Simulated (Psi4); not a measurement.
**HF/STO-3G run of Si2H5Cl (SMILES [SiH3][SiH2]Cl)**

What is the energy change on altering one bond length of Si2H5Cl at HF/STO-3G? 

The results are computed with Psi4 1.11.

**1. The structure to begin with**

The species is Si2H5Cl (8 atoms), meant as a singlet with charge 0. SMILES: `[SiH3][SiH2]Cl`. Geometry: relaxed at PBE0-D4/def2-TZVP.

Bond lengths: Si1–Si2 2.338 Å, Si2–Cl3 2.065 Å, Si1–H4 1.488 Å, Si1–H5 1.486 Å, Si1–H6 1.486 Å, Si2–H7 1.485 Å, Si2–H8 1.485 Å. Some angles: Si1–Si2–Cl3 108.7°, Si1–Si2–H7 111.9°, Si1–Si2–H8 111.8°, Cl3–Si2–H7 107.7°, Cl3–Si2–H8 107.7°, Si2–Si1–H4 109.6°, Si2–Si1–H5 109.6°, Si2–Si1–H6 109.6°, H7–Si2–H8 108.8°, H4–Si1–H5 109.3°.

**2. The energy at HF/STO-3G**

The input, input.json:

```json
{
  "schema_name": "qcschema_input",
  "schema_version": 1,
  "molecule": {
    "schema_name": "qcschema_molecule",
    "schema_version": 2,
    "symbols": ["Si", "Si", "Cl", "H", "H", "H", "H", "H"],
    "geometry": [-1.33509151, 1.6663605, -0.73756011, 1.08356896, -1.77407489, 0.61586174, 4.59505804, -0.47791174, 1.71587132, -3.87960773, 0.77497668, -1.53634734, -0.06481761, 2.91150104, -2.91017823, -1.61477097, 3.50676477, 1.36457123, -0.07899055, -3.06664756, 2.81833754, 1.46869514, -3.64887217, -1.43600288],
    "molecular_charge": 0,
    "molecular_multiplicity": 1,
    "fix_symmetry": "c1"
  },
  "driver": "energy",
  "model": {
    "method": "hf",
    "basis": "STO-3G"
  },
  "keywords": {
    "reference": "rhf",
    "puream": true,
    "e_convergence": 1e-09,
    "d_convergence": 1e-08,
    "scf_type": "pk",
    "scf_properties": ["MULLIKEN_CHARGES", "DIPOLE", "MAYER_INDICES"]
  }
}
```

On the command line:

```console
psi4 --qcschema input.json -n 1 --memory 2200MB
```

stdout:

```text
[...]
  Running in c1 symmetry.
[...]
  Nuclear repulsion =  191.508261892085386
[...]
  Multiplicity = 1
[...]
  Nalpha       = 25
  Nbeta        = 25
[...]
    Number of basis functions: 32
[...]
   @RHF iter   1: -1028.72672688488342   -2.47140e+00   5.38939e-03 DIIS/ADIIS
[...]
   @RHF iter   8: -1028.75811537434561   -4.54747e-12   4.94162e-09 DIIS
[...]
    Orbital Energies [Eh]
    ---------------------
    Doubly Occupied:
       1A   -103.618689     2A    -68.031159     3A    -67.979857
       4A    -10.312796     5A     -7.756425     6A     -7.751275
       7A     -7.751248     8A     -6.013313     9A     -5.966796
      10A     -4.038770    11A     -4.037712    12A     -4.037061
      13A     -3.992346    14A     -3.991447    15A     -3.991423
      16A     -0.993230    17A     -0.723553    18A     -0.641661
      19A     -0.477208    20A     -0.451133    21A     -0.431394
      22A     -0.424333    23A     -0.405087    24A     -0.364948
      25A     -0.326337
[...]
  @RHF Final Energy: -1028.75811537434561
   => Energetics <=
    Nuclear Repulsion Energy =            191.5082618920853861
    One-Electron Energy =               -1811.5143517766193781
    Two-Electron Energy =                 591.2479745101885555
    Total Energy =                      -1028.7581153743453797
[...]
 Multipole Moments:
 ------------------------------------------------------------------------------------
     Multipole            Electronic (a.u.)      Nuclear  (a.u.)        Total (a.u.)
 ------------------------------------------------------------------------------------
 L = 1.  Multiply by 2.5417464519 to convert [e a0] to [Debye]
 Dipole X            :          6.3023488           -7.4416977           -1.1393489
 Dipole Y            :         -1.1012101            0.8721677           -0.2290424
 Dipole Z            :          2.4480163           -2.8305720           -0.3825558
 Magnitude           :                                                    1.2234890
[...]
  Mulliken Charges: (a.u.)
   Center  Symbol    Alpha    Beta     Spin     Total
       1    SI     6.75401  6.75401  0.00000  0.49197
       2    SI     6.69814  6.69814  0.00000  0.60371
       3    CL     8.70286  8.70286  0.00000 -0.40572
       4     H     0.57275  0.57275  0.00000 -0.14550
       5     H     0.57040  0.57040  0.00000 -0.14080
       6     H     0.57037  0.57037  0.00000 -0.14074
       7     H     0.56572  0.56572  0.00000 -0.13145
       8     H     0.56574  0.56574  0.00000 -0.13148
   Total alpha = 25.00000, Total beta = 25.00000, Total charge =  0.00000
[...]
```

The result, in JSON:

```text
{
 "driver": "energy",
 "model": {
  "method": "hf",
  "basis": "STO-3G"
 },
 "success": true,
 "return_result": -1028.7581153743456,
 "properties": {
  "calcinfo_nbasis": 32,
  "calcinfo_nmo": 32,
  "calcinfo_nalpha": 25,
  "calcinfo_nbeta": 25,
  "calcinfo_natom": 8,
  "nuclear_repulsion_energy": 191.5082618920854,
  "return_energy": -1028.7581153743456,
  "scf_one_electron_energy": -1811.5143517766194,
  "scf_two_electron_energy": 591.2479745101886,
  "scf_dipole_moment": [-1.1393488974019244, -0.2290424237618902, -0.38255575878742754],
  "scf_total_energy": -1028.7581153743456,
  "scf_iterations": 8
 }
}
```

Run time: 1.8 s. Hardware: 1 thread of AMD EPYC 7B13 (Zen 3), shared host; peak memory 0.18 GiB.

**3. The distorted shape: energy and gradient at HF/STO-3G**

The input, run.py:

```python
import psi4

psi4.set_memory('2200 MB')
psi4.set_num_threads(1)
psi4.set_output_file('output.dat', False)

geom = psi4.geometry("""
Si    -0.614201     0.984421    -0.565162
Si     0.665699    -0.836179     0.151038
Cl     2.523899    -0.150279     0.733138
H     -1.960701     0.512721    -0.987862
H      0.057999     1.643321    -1.714862
H     -0.762201     1.958321     0.547238
H     -0.041800    -1.622800     1.491400
H      0.869499    -1.828279    -0.934762
symmetry c1
""")

psi4.set_options({
    'basis': 'STO-3G',
    'reference': 'rhf',
    'puream': True,
    'e_convergence': 1e-09,
    'd_convergence': 1e-08,
    'scf_type': 'pk',
})

energy_value, wavefunction = psi4.gradient('scf', return_wfn=True)
print('gradient / Eh bohr^-1')
print(energy_value.np.round(6))
print(f'energy = {wavefunction.energy():.10f} Eh')
```

On the command line:

```console
python run.py
```

output.dat:

```text
[...]
  Running in c1 symmetry.
[...]
  Nuclear repulsion =  190.542387111426137
[...]
  Multiplicity = 1
[...]
  Nalpha       = 25
  Nbeta        = 25
[...]
    Number of basis functions: 32
[...]
   @RHF iter   1: -1028.69298224494901   -2.51590e+00   5.77732e-03 DIIS/ADIIS
[...]
   @RHF iter   8: -1028.72853329152758   -5.45697e-12   6.25679e-09 DIIS
[...]
    Orbital Energies [Eh]
    ---------------------
    Doubly Occupied:
       1A   -103.620533     2A    -68.033259     3A    -67.981444
       4A    -10.314537     5A     -7.758163     6A     -7.753015
       7A     -7.752986     8A     -6.014695     9A     -5.968305
      10A     -4.040097    11A     -4.038949    12A     -4.037822
      13A     -3.993855    14A     -3.992944    15A     -3.992921
      16A     -0.993952    17A     -0.719758    18A     -0.629483
      19A     -0.462659    20A     -0.447892    21A     -0.429750
      22A     -0.417422    23A     -0.405593    24A     -0.358833
      25A     -0.323621
[...]
  @RHF Final Energy: -1028.72853329152758
   => Energetics <=
    Nuclear Repulsion Energy =            190.5423871114261374
    One-Electron Energy =               -1809.5768659648731500
    Two-Electron Energy =                 590.3059455619196569
    Total Energy =                      -1028.7285332915275831
[...]
 Multipole Moments:
 ------------------------------------------------------------------------------------
     Multipole            Electronic (a.u.)      Nuclear  (a.u.)        Total (a.u.)
 ------------------------------------------------------------------------------------
 L = 1.  Multiply by 2.5417464519 to convert [e a0] to [Debye]
 Dipole X            :          6.4100121           -7.5245266           -1.1145145
 Dipole Y            :         -0.9755817            0.7800758           -0.1955059
 Dipole Z            :          2.2437317           -2.6736513           -0.4299196
 Magnitude           :                                                    1.2104528
[...]
  -Total Gradient:
     Atom            X                  Y                   Z
    ------   -----------------  -----------------  -----------------
       1        0.002280775596    -0.002818497316     0.000329811729
       2        0.072010445721     0.044550189208    -0.039448506153
       3       -0.015316344217    -0.002590271587    -0.005195599525
       4       -0.030462743826    -0.010673808159    -0.009494667735
       5        0.015534878147     0.014264839406    -0.025315927223
       6       -0.002654189967     0.021209142794     0.025295245098
       7       -0.043164288232    -0.045002225961     0.077656789888
       8        0.001771466769    -0.018939368390    -0.023827146088
[...]
```

On the terminal:

```text
gradient / Eh bohr^-1
[[ 0.002281 -0.002818  0.00033 ]
 [ 0.07201   0.04455  -0.039449]
 [-0.015316 -0.00259  -0.005196]
 [-0.030463 -0.010674 -0.009495]
 [ 0.015535  0.014265 -0.025316]
 [-0.002654  0.021209  0.025295]
 [-0.043164 -0.045002  0.077657]
 [ 0.001771 -0.018939 -0.023827]]
energy = -1028.7285332915 Eh
```

Wall time 2.2 s (1 thread of AMD EPYC 7B13 (Zen 3), shared host); peak memory 0.18 GiB.

**4. Summary of results**

At HF/STO-3G:

| quantity | value |
| --- | --- |
| first shape: total energy | -1028.75812 Eh |
| first shape: dipole moment | 3.11 D |
| first shape: HOMO energy | -8.88 eV |
| first shape: LUMO energy | 9.13 eV |
| first shape: HOMO–LUMO gap | 18.01 eV |
| distorted shape: total energy | -1028.72853 Eh |
| distorted shape: dipole moment | 3.08 D |
| distorted shape: HOMO energy | -8.81 eV |
| distorted shape: LUMO energy | 8.74 eV |
| distorted shape: HOMO–LUMO gap | 17.54 eV |
| distorted shape: largest force on an atom | 5.121 eV/Å |
| energy change with the Si2–H7 bond stretched from 1.485 to 1.708 Å | 0.805 eV |

**Reading.** With the Si2–H7 bond stretched from 1.485 to 1.708 Å the energy rises by 0.80 eV (77.7 kJ/mol). The first shape isn't relaxed at this level, so the change isn't measured from a minimum. The minimal basis adds a large error of its own. Mulliken charges (first shape) run from -0.41 on Cl3 to +0.60 on Si2.
